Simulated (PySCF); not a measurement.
# Identify the compound

Molecular formula: C$_{4}$H$_{6}$N$_{2}$. Simulated spectra:

¹H NMR (500 MHz, computed): δ 7.35 (m, 1H), 7.27 (m, 1H), 6.97 (m, 1H), 3.61 (s, 3H).

¹³C{¹H} NMR (computed): δ 143.0 (CH), 139.5 (CH), 123.3 (CH), 34.8 (CH3).

[PySCF 2.14.0 with density-fitted response routines: geometry: PBE0-D3(BJ)/def2-TZVP; shieldings: GIAO B97-2/pcSseg-2; non-relativistic; single conformer; gas phase; fast rotation and ring inversion assumed for equivalent nuclei]

References, each an isolated molecule treated in the same way: ¹H, ¹³C vs TMS.

Which candidate is it?
A. Cn1ccnc1
B. Cn1cccn1
C. Cc1ncc[nH]1

## Answers

A. 

- Rings plus π bonds: 3 (1 ring in the answer).
- 4 carbon signals for 4 carbons: no two carbons are equivalent.
- Carbon types of the structure: 3 × CH, 1 × CH3, which accounts for all hydrogens.
- δC 143.0: aromatic CH between two ring heteroatoms.
- δC 139.5, 123.3: aromatic CH next to a ring nitrogen.
- δH 7.35, 6.97: hydrogen on an aromatic CH next to a ring nitrogen; ring-current deshielding.
- δH 7.27: hydrogen on an aromatic CH between two ring heteroatoms; it sits in the deshielding region of the aromatic ring current.
- δH 3.61: hydrogen on a methyl carbon bonded to N; its carbon carries N, hence the downfield position.

The others: Cn1cccn1 has carbons computed at 143.9, 132.6, 112.9, 40.9; Cc1ncc[nH]1 would give 3 signals for carbon-bound and other non-exchanging H, not 4.

Shifts are as computed. Against solution values, carbons near 30 ppm lie about +3 ppm off and those near 130 ppm about +7 ppm. Of 1211 compounds with measured shifts, 218 miss one by over three times the rms of a fit or turn the order of signals round; such compounds aren't used in these exercises. Multiplicities follow the n + 1 count of equivalent neighbours, as no J values were calculated; m marks all less simple cases, F and P coupling included.

Time and hardware: 3 timed runs behind this (B97-2/pcSseg-2 NMR shielding; inputs of 12 atoms) took 35 to 50 s of wall time each, on one thread of AMD EPYC 7R43 or Arm Neoverse N1. The hosts were shared with other jobs.
